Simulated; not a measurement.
Reactions of C3H5FO (`FC1COC1`).

Calculated with an electronic-structure code (gas phase, PBE0-D4/def2-TZVP geometries, no zero-point term in ΔE). CCSD(T)/CBS adds triple-zeta CCSD(T) − MP2 to the extrapolated MP2 energy (def2 sets, frozen cores). This one scheme is used for every species, atoms too. No spin–orbit coupling; open shells (•) take unrestricted orbitals. Spin–orbit coupling would lower the free atoms: a little for C, F, O. One conformer a species, not always the lowest.

Q: Order these by ΔE at CCSD(T)/CBS, lowest first. (Best estimate.)
A. `FC1COC1` → 3 C• + F• + 5 H• + O•
B. `FC1COC1` → `OC1(F)CC1`
C. `FC1COC1` → `C/C(F)=C\O`
D. `FC1COC1` → `C[C@@H]1O[C@H]1F`
E. `FC1COC1` → `C=CC(O)F`
F. `FC1COC1` + H₂ → `C1COC1` + H–F
G. `FC1COC1` → `FCC1CO1`

A: F (-95.3 kJ/mol), E (-79.4 kJ/mol), C (-54.4 kJ/mol), B (-40.3 kJ/mol), D (-29.9 kJ/mol), G (+7.4 kJ/mol), A (+4000.7 kJ/mol).

Largest T1 diagnostic: 0.012, for `C/C(F)=C\O`.

Wall times of runs on species here: PBE0-D4/def2-TZVP vibrational analysis (5 runs), 0.15 s to 4.1 min each. They ran on 2 to 4 threads of various Arm Neoverse and Intel Xeon processors (where recorded). Some shared hosts; development build.
